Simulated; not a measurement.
A nudged elastic band was laid between two geometries of C$_{2}$H$_{5}$NS (9 atoms, charge 0, multiplicity 1).

The calculation used RKS B3LYP-D4/6-31G.

| Property | Result |
| --- | --- |
| movable images | 7 |
| climbing image | yes |
| spring | 5.0 eV/Å² |
| optimiser | quadratic models (default) |
| start path | through a guess of the saddle point |
| force threshold | 0.05 eV/Å |
| iteration limit | 60 |
| end points | relaxed |

Initial state:

```xyz
9
Properties=species:S:1:pos:R:3
C -0.269 1.514 0.047
N -0.361 0.472 -0.692
C 0.504 -0.663 -0.397
S -0.522 -2.204 0.044
H 0.429 1.607 0.892
H -0.910 2.366 -0.160
H 1.223 -0.480 0.414
H 1.035 -0.960 -1.302
H -1.129 -1.652 1.154
```

Final state:

```xyz
9
Properties=species:S:1:pos:R:3
C 0.050 1.652 -0.195
N -0.114 0.331 -0.334
C 0.431 -0.717 0.323
S 0.018 -2.390 -0.205
H 0.719 2.027 0.564
H -0.488 2.310 -0.856
H 1.160 -0.539 1.096
H -0.760 0.046 -1.071
H -1.016 -2.719 0.679
```

(1) Which bonds break or form, and what moves?

(2) Give the energies along the band, and the barrier.

(3) What is the geometry of the highest image?

Results:

(1) Bonds broken: C3–H8. Bonds formed: N2–H8.

(2) It converged. The highest image is number 4 of 0 to 8, 3.16 eV above the first end and 2.07 eV above the last; the last end lies 1.09 eV above the first. Neighbouring images differ by up to 1.8 eV, so the band resolves the path poorly. A vibrational analysis at the climbing image gives one clearly imaginary mode, 1749i cm⁻¹: a first-order saddle point. The orbitals stay closed-shell, which can raise the energy where a bond breaks towards radicals; this wasn't checked here. Limits of this set-up: no polarisation functions.

```
image  path coordinate (Å)  energy (eV)  C3–H8 (Å)  N2–H8 (Å)
    0                 0.00         0.00       1.09       2.09
    1                 0.50         0.02       1.09       2.08
    2                 1.00         0.22       1.09       1.96
    3                 1.51         1.36       1.13       1.62
    4                 2.01         3.16       1.43       1.19
    5                 2.45         2.03       1.77       1.03
    6                 2.90         1.25       1.97       1.02
    7                 3.35         1.13       1.99       1.02
    8                 3.79         1.09       1.99       1.02
```

(3) 
```xyz
9
Properties=species:S:1:pos:R:3
C -0.130 1.617 -0.069
N -0.256 0.368 -0.418
C 0.527 -0.752 -0.012
S -0.305 -2.390 -0.064
H 0.513 1.915 0.760
H -0.663 2.375 -0.628
H 1.298 -0.624 0.747
H 0.199 -0.269 -1.320
H -1.184 -2.239 1.004
```

Run time: 2.3 min on 1 thread of Arm Neoverse V2 (shared host), peak memory 0.22 GiB.
